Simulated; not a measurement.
Cohesive energy (eV/atom) of 42 elemental solids other than molecular ones, computed with LDA (PAW) and with PBEsol (plane waves, PAW). The set holds measured phases with no doubt noted on the run or the magnetic state but for the caveats below. 84 more of the class have both values but aren't in it, for one of these reasons: built or high-temperature cells, doubts on the run or the magnetic state, unlike cells, values of zero, layered or molecular crystals. Solids without a value at one level (not run, failed, or a magnetic order lost), or held back for tests, aren't counted.

Every twentieth of the way through the set, in order of the shift (worked out from unrounded values):

```json
[
 {"solid": "hcp Ru", "LDA": "8.78", "PBEsol": "7.77", "shift (eV/atom)": "-1.01"},
 {"solid": "bcc Mo", "LDA": "8.10", "PBEsol": "7.12", "shift (eV/atom)": "-0.98"},
 {"solid": "fcc Rh", "LDA": "7.60", "PBEsol": "6.68", "shift (eV/atom)": "-0.91"},
 {"solid": "hcp Re", "LDA": "9.66", "PBEsol": "8.82", "shift (eV/atom)": "-0.84"},
 {"solid": "hcp Os", "LDA": "10.31", "PBEsol": "9.49", "shift (eV/atom)": "-0.82"},
 {"solid": "bcc Ta", "LDA": "9.58", "PBEsol": "8.95", "shift (eV/atom)": "-0.63"},
 {"solid": "hcp Ti", "LDA": "6.45", "PBEsol": "5.83", "shift (eV/atom)": "-0.62"},
 {"solid": "fcc Ni", "LDA": "6.09", "PBEsol": "5.47", "shift (eV/atom)": "-0.61"},
 {"solid": "fcc Ag", "LDA": "3.64", "PBEsol": "3.09", "shift (eV/atom)": "-0.55"},
 {"solid": "hcp Hf", "LDA": "7.53", "PBEsol": "7.06", "shift (eV/atom)": "-0.46"},
 {"solid": "hcp Tl", "LDA": "2.81", "PBEsol": "2.39", "shift (eV/atom)": "-0.42"},
 {"solid": "white tin (β-Sn)", "LDA": "3.97", "PBEsol": "3.57", "shift (eV/atom)": "-0.39"},
 {"solid": "body-centred tetragonal In", "LDA": "3.08", "PBEsol": "2.73", "shift (eV/atom)": "-0.35"},
 {"solid": "hcp Cd", "LDA": "1.52", "PBEsol": "1.20", "shift (eV/atom)": "-0.33"},
 {"solid": "hcp Y", "LDA": "4.92", "PBEsol": "4.61", "shift (eV/atom)": "-0.31"},
 {"solid": "hcp Be", "LDA": "4.23", "PBEsol": "3.98", "shift (eV/atom)": "-0.25"},
 {"solid": "bcc Li", "LDA": "1.80", "PBEsol": "1.68", "shift (eV/atom)": "-0.12"},
 {"solid": "bcc Cs", "LDA": "0.87", "PBEsol": "0.78", "shift (eV/atom)": "-0.09"},
 {"solid": "fcc Ca", "LDA": "2.20", "PBEsol": "2.11", "shift (eV/atom)": "-0.09"},
 {"solid": "bcc K", "LDA": "1.02", "PBEsol": "0.93", "shift (eV/atom)": "-0.08"},
 {"solid": "hcp Mg", "LDA": "1.77", "PBEsol": "1.71", "shift (eV/atom)": "-0.05"}
]
```

The shift from LDA to PBEsol has a median of -0.42 eV/atom, and eight in ten lie between -0.91 eV/atom and -0.09 eV/atom; PBEsol is the larger in 0 of 42. Each level is at its own cell, so the shift holds the change of volume too.

The program's runs of these crystals have no spin polarisation, but for bcc Fe, hcp Co, fcc Ni.

Density-functional runs with spin start from parallel moments for bcc Fe, parallel moments for hcp Co, parallel moments for fcc Ni.

Spin–orbit coupling is left out, also for the solids with elements from indium on (bcc Ta, body-centred tetragonal In, hcp Os, bcc Ba, white tin (β-Sn), grey tin (α-Sn), bcc W, hcp Tl, fcc Ir, hcp Re and 5 more); its size isn't shown.

Free atoms are spin-polarised, in the lowest state found; at levels without +SOC their spin–orbit coupling is left out. Each level is taken at its own relaxed cell. The program's density-functional and Hartree–Fock values are scalar-relativistic unless marked +SOC, with PAW data made under PBE.

A model structure was made by putting elements into a prototype or built by hand; it is no filed structure, need not be a known phase, and can be a saddle point held by its symmetry.

A start named mp-… is a Materials Project structure, which need not be a measured phase.
